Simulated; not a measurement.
`NC(F)(F)S` + CH₃OH → `COC(N)(F)F` + H₂S  (substitution at a C–S bond)

Program: an electronic-structure code. Geometries: PBE0-D4/def2-TZVP. ΔE: electronic, gas phase. CCSD(T)/CBS is the MP2 limit (def2-TZVPP, def2-QZVPP) plus CCSD(T) − MP2 in def2-TZVPP, frozen cores. This one scheme is used for every species. Functionals use def2-TZVPP. One conformer a species, not always the lowest.

| level | ΔE (eV) |
| --- | --- |
| ωB97M-V | -0.54 |
| CCSD(T)/def2-TZVPP | -0.57 |

**Question.** What does CCSD(T)/CBS give? (An estimate is asked.)

**Answer.** The calculation gave: -0.50 eV. The listed levels differ from it by -0.04, -0.07 eV.

Largest T1 diagnostic among the species: 0.012.

In def2-TZVPP, CCSD(T) changes the Hartree–Fock value by +0.13 eV (the triples alone add +0.02 eV) and MP2 changes it by +0.19 eV. From PBE to PBE0 (25 % exact exchange), in def2-TZVPP and without D4, ΔE moves by −0.08 eV.

CCSD(T)/CBS has its own doubt, a few kJ/mol and more with outer-core shells, so smaller differences from it don't rank the levels.

Wall times of runs on species here: CCSD(T)/def2-TZVPP single point (4 runs), 0.3 s to 2.9 min each. They ran on 2 to 4 threads of Arm Neoverse V2 or Intel Xeon Platinum 8259CL (where recorded). Some shared hosts; development build.
